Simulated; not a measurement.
## Molecular dynamics of C2H3NS

Input:

```yaml
crystal:
  periodic: [false, false, false]
  atoms:
    - { symbol: "N", position_ang: [-1.098875, 1.067047, -0.29429] }
    - { symbol: C, position_ang: [0.070448, 0.700428, 0.08797] }
    - { symbol: C, position_ang: [0.583017, -0.698432, 0.129331] }
    - { symbol: S, position_ang: [-0.282715, -2.012711, -0.315087] }
    - { symbol: H, position_ang: [-1.622309, 0.203243, -0.570198] }
    - { symbol: H, position_ang: [0.784991, 1.482332, 0.424236] }
    - { symbol: H, position_ang: [1.626643, -0.810006, 0.492338] }
basis:
  gaussian: { orbitals: def2-SVP }
hamiltonian:
  xc: pbe
  dispersion: d4
md:
  timestep: 0.5
  n_steps: 150
  ensemble: nvt_nose_hoover
  temperature: 700.0
  initial_velocities: maxwell_boltzmann
  seed: 871911
scf:
  lower_state_search: "off"
```

Command:

```bash
$ dft run input.yaml --threads 1 --pin off --max-ram 2048MiB --backend cpu --events-out ev --progress --plain --runs-dir out
```

It starts from a relaxed structure.

Output, in part (step lines, the closing report, with atoms numbered from 0):

```
md step     0: t =     0.00 fs  T =   700.0 K  F+E_penalty+E_count = -14431.78524032 eV  E_kin = 0.452410 eV  conserved = -14431.33283032 eV  (19 SCF iters)
[... lines left out ...]
Total energy: -14431.60871121 eV, -530.3518380413 hartree
Atom 0 at    -1.094170     1.085172    -0.290086 Å, force    -2.056466    -0.353577    -0.242190 eV/Å
Atom 1 at     0.057000     0.690458     0.056830 Å, force     0.721067    -0.996229     0.039800 eV/Å
Atom 2 at     0.591695    -0.711190     0.170883 Å, force     0.674562    -0.258804     0.600080 eV/Å
Atom 3 at    -0.278249    -2.013647    -0.325332 Å, force     0.315719     0.170303     0.147857 eV/Å
Atom 4 at    -1.797398     0.281405    -0.440374 Å, force     1.171225     0.596794     0.056995 eV/Å
Atom 5 at     0.775257     1.473915     0.275675 Å, force     0.765494     0.590812     0.196754 eV/Å
Atom 6 at     1.660875    -0.831042     0.654428 Å, force    -1.591601     0.250701    -0.799296 eV/Å
Dipole moment:     0.249590    -0.065733     0.128932 e Å
```

The steps, from the saved trajectory:

```tsv
time (fs)	T (K)	potential energy less start (eV)	conserved less start (meV/atom)
0.0	700	0.000	0.00
2.5	486	0.140	0.24
5.0	427	0.177	0.09
7.5	246	0.295	0.21
10.0	221	0.311	0.15
12.5	211	0.318	0.15
15.0	230	0.306	0.19
17.5	360	0.222	0.11
20.0	387	0.207	0.21
22.5	497	0.137	0.07
25.0	412	0.195	0.25
27.5	498	0.139	0.05
30.0	358	0.233	0.23
32.5	355	0.236	0.11
35.0	216	0.328	0.21
37.5	206	0.335	0.14
40.0	220	0.328	0.20
42.5	293	0.282	0.17
45.0	368	0.236	0.14
47.5	404	0.216	0.20
50.0	510	0.151	0.12
52.5	464	0.186	0.16
55.0	428	0.213	0.17
57.5	375	0.251	0.14
60.0	263	0.327	0.21
62.5	241	0.343	0.14
65.0	174	0.390	0.27
67.5	348	0.280	0.11
70.0	434	0.230	0.27
72.5	654	0.093	0.04
75.0	540	0.177	0.26
```

The run went to its last step. The conserved energy stayed within 0.29 meV per atom of its start (net change 0.26 meV per atom), so the integration is sound. The mean temperature of the second half is 47 % below the set value. A run of 0.075 ps of so small a system gives no equilibrium averages.

The same pairs are bonded in the first frame and the last. Pairs count as bonded within 1.25 times the sum of covalent radii (0.12 Å more for H–H).

Last frame:

```xyz
7
Properties=species:S:1:pos:R:3
N -1.094 1.085 -0.290
C 0.057 0.691 0.057
C 0.592 -0.711 0.171
S -0.278 -2.014 -0.325
H -1.797 0.281 -0.440
H 0.775 1.474 0.276
H 1.661 -0.831 0.654
```

The run took 2.6 min on 1 thread of Arm Neoverse V2, on a shared host, peak memory 0.092 GiB.
